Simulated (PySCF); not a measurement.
Calculation: PBE0-D3(BJ)/def2-TZVP run with PySCF. Isolated molecules, 0 K electronic values unless said otherwise. One relaxed conformer stands for a flexible species; it need not be the lowest. 

Reference species (SMILES): `C(=C)CC` (C–C–C–C torsion 120°) (neutral, multiplicity 1).

```yaml
HOMO: -7.37 eV
```

Changed species: `CC1CC1`.

**Question.** Predict the effect on the HOMO.

**Answer.** the HOMO decreases by 0.52 eV, to -7.89 eV.
